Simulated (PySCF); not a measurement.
C₄H₆, SMILES `CC#CC` (charge 0, multiplicity 1)

The numbers are results of PBE-D3(BJ)/def2-TZVP // B3LYP-D3(BJ)/def2-TZVP run with PySCF, not measurements.

- HOMO: -5.92 eV
- dipole moment: 0.000 e·Å
- LUMO: 0.65 eV
- HOMO–LUMO gap: 6.57 eV
- total energy: -4240.09 eV
- cost: around 40 core-seconds (rough)

```xyz
10

C      2.0470    -0.1994    -0.0642
C      0.5978    -0.0582    -0.0707
C     -0.5978     0.0582    -0.0761
C     -2.0470     0.1994    -0.0826
H      2.3504    -1.1245     0.4312
H      2.5212     0.6317     0.4627
H      2.4453    -0.2198    -1.0811
H     -2.4789    -0.2144    -0.9967
H     -2.4974    -0.3227     0.7646
H     -2.3407     1.2497    -0.0211
```
Charge 0, spin multiplicity 1.
